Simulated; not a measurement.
The C1–H3 bond of C2H4 (SMILES C=C) is stretched (multiplicity 1, the rest rigid).
Geometry at rest (charge 0, multiplicity 1):
```xyz
6

C     -0.6620    -0.0050    -0.0185
C      0.6620     0.0050     0.0185
H     -1.2392     0.9118    -0.0078
H     -1.2238    -0.9303    -0.0610
H      1.2392    -0.9118     0.0078
H      1.2238     0.9303     0.0610
```

Correlated levels freeze the cores.

Programs: an electronic-structure code with Gaussian orbitals. Values without a source in brackets are computed.

FIC-MRCISD+Q on CASSCF(2,2)/cc-pVTZ, total energies (hartree):

| R (Å) | CASSCF | MRCISD | weight c² of the reference |
|---|---|---|---|
| 1.083 | -78.079707 | -78.397217 | 0.90251 |
| 1.896 | -77.970527 | -78.278724 | 0.90020 |
| 3.467 | -77.908729 | -78.209973 | 0.90074 |

Problem. Add the Davidson correction (E_MRCISD − E_CASSCF)(1 − c²)/c² and give the energies above the first point at the three levels.

Solution. 
Corrections (hartree): -0.034297, -0.034169, -0.033196. Above the first point (kcal/mol):
- R = 1.896 Å: CASSCF 68.5, MRCISD 74.4, with the correction 74.4
- R = 3.467 Å: CASSCF 107.3, MRCISD 117.5, with the correction 118.2
